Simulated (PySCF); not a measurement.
Donors bound to Al(CH3)3. Gas-phase values, no solvent. One relaxed conformer stands for each flexible species; it need not be the lowest. Strings in code marks are SMILES.

All values below come from M06-2X/def2-TZVP // PBE0-D3(BJ)/def2-SVP (PySCF 2.14.0). Delta-SCF ions had no search for a lower state. Excitations are Tamm–Dancoff values on a coarser integration grid. The basis has no diffuse functions, so Rydberg states are missing or too high.

```json
[
 {"species": "free Lewis acid", "S1 excitation (TDA) (eV)": "[?]", "vertical ionisation energy (Delta-SCF) (eV)": "9.79", "S1 oscillator strength": "[?]", "HOMO (eV)": "[?]"},
 {"species": "adduct with NH3 ([Al(CH3)3(NH3)])", "S1 excitation (TDA) (eV)": "[?]", "vertical ionisation energy (Delta-SCF) (eV)": "8.96", "S1 oscillator strength": "0.021", "HOMO (eV)": "[?]"},
 {"species": "adduct with H2O ([Al(CH3)3(H2O)])", "S1 excitation (TDA) (eV)": "6.00", "vertical ionisation energy (Delta-SCF) (eV)": "[?]", "S1 oscillator strength": "0.015", "HOMO (eV)": "-8.09"},
 {"species": "free base H2O (`O`)", "S1 excitation (TDA) (eV)": "–", "vertical ionisation energy (Delta-SCF) (eV)": "12.71", "S1 oscillator strength": "–", "HOMO (eV)": "-10.86"},
 {"species": "free base O(CH3)2 (`COC`)", "S1 excitation (TDA) (eV)": "7.90", "vertical ionisation energy (Delta-SCF) (eV)": "10.16", "S1 oscillator strength": "0.051", "HOMO (eV)": "-9.03"},
 {"species": "adduct with CO", "S1 excitation (TDA) (eV)": "4.98", "vertical ionisation energy (Delta-SCF) (eV)": "[?]", "S1 oscillator strength": "0.000", "HOMO (eV)": "-8.51"},
 {"species": "adduct with NCH ([Al(CH3)3(NCH)])", "S1 excitation (TDA) (eV)": "5.31", "vertical ionisation energy (Delta-SCF) (eV)": "8.88", "S1 oscillator strength": "0.000", "HOMO (eV)": "[?]"},
 {"species": "adduct with CH3CN ([Al(CH3)3(CH3CN)])", "S1 excitation (TDA) (eV)": "[?]", "vertical ionisation energy (Delta-SCF) (eV)": "8.62", "S1 oscillator strength": "0.000", "HOMO (eV)": "-7.69"},
 {"species": "free base CH3CN (`CC#N`)", "S1 excitation (TDA) (eV)": "7.20", "vertical ionisation energy (Delta-SCF) (eV)": "12.36", "S1 oscillator strength": "0.000", "HOMO (eV)": "-10.82"},
 {"species": "adduct with H2S ([Al(CH3)3(H2S)])", "S1 excitation (TDA) (eV)": "6.26", "vertical ionisation energy (Delta-SCF) (eV)": "9.24", "S1 oscillator strength": "[?]", "HOMO (eV)": "-8.29"},
 {"species": "adduct with S(CH3)2 ([Al(CH3)3(S(CH3)2)])", "S1 excitation (TDA) (eV)": "6.10", "vertical ionisation energy (Delta-SCF) (eV)": "[?]", "S1 oscillator strength": "0.000", "HOMO (eV)": "-8.11"},
 {"species": "free base S(CH3)2 (`CSC`)", "S1 excitation (TDA) (eV)": "5.44", "vertical ionisation energy (Delta-SCF) (eV)": "8.74", "S1 oscillator strength": "0.000", "HOMO (eV)": "-7.45"}
]
```

**Question.** Fill in the missing entries.

**Answer.** 
- free Lewis acid, S1 excitation (TDA) (eV): 5.58
- free Lewis acid, S1 oscillator strength: 0.000
- free Lewis acid, HOMO (eV): -8.72
- adduct with NH3 ([Al(CH3)3(NH3)]), S1 excitation (TDA) (eV): 6.12
- adduct with NH3 ([Al(CH3)3(NH3)]), HOMO (eV): -7.96
- adduct with H2O ([Al(CH3)3(H2O)]), vertical ionisation energy (Delta-SCF) (eV): 9.11
- adduct with CO, vertical ionisation energy (Delta-SCF) (eV): 9.49
- adduct with NCH ([Al(CH3)3(NCH)]), HOMO (eV): -7.91
- adduct with CH3CN ([Al(CH3)3(CH3CN)]), S1 excitation (TDA) (eV): 5.71
- adduct with H2S ([Al(CH3)3(H2S)]), S1 oscillator strength: 0.000
- adduct with S(CH3)2 ([Al(CH3)3(S(CH3)2)]), vertical ionisation energy (Delta-SCF) (eV): 8.99
